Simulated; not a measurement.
Input file for the program: R-B97M-V/def2-TZVPPD on C2H2 (SMILES C#C). Files ending in .json are basis or fitting sets from the Basis Set Exchange.

Input:
```yaml
crystal:
  periodic: [false, false, false]
  atoms:
    - {symbol: C, position_ang: [0.51859422, 0.27175526, -0.15663105]}
    - {symbol: C, position_ang: [-0.59238015, -0.14862288, -0.00710462]}
    - {symbol: H, position_ang: [1.50477007, 0.64605088, -0.28864041]}
    - {symbol: H, position_ang: [-1.57910562, -0.52088284, 0.12655946]}
basis:
  gaussian:
    orbitals: def2-TZVPPD.json
hamiltonian:
  xc: {name: B97M-V}
scf: {lower_state_search: off}
```

Program output:

```
WARN dft: RAYON_NUM_THREADS=1 ignored (pool sized by the plan → 1); use --threads N
Functional definition: B97M-V
these checks for a lower state are left out or cut short: stability, starts, cluster_reference, orbital_swaps, neighbouring_geometries, increment
integrals: 0.02 GiB planned
466 factors; their error is unknown
mean field: 0.26 GiB planned
mean field evaluation 1: about -2100.3127 eV, gradient 4.4e1 eV
mean field evaluation 2: about -2098.0783 eV, gradient 5.1e1 eV
mean field evaluation 4: about -2105.0798 eV, gradient 3.0e-1 eV
mean field evaluation 8: about -2105.0646 eV, gradient 7.4e-3 eV
mean field evaluation 16: about -2105.0646 eV, gradient 4.7e-7 eV
mean field -2105.06456176 eV, -77.3596957808 hartree, gradient 4.8e-7 eV, S^2 0.000000; 0 other end points of the search recorded, 0 dependent functions left out
reference -2105.06460147 eV, -77.3596972399 hartree; 7, 7 occupied and 101, 101 virtual orbitals, 466 factors
Total energy: -2105.06460147 eV, -77.3596972399 hartree
Checks for a lower state left out: stability, starts, cluster_reference, orbital_swaps, neighbouring_geometries, increment
```

Self-consistency was reached.

Cost: around 1.4 core-seconds (rough).
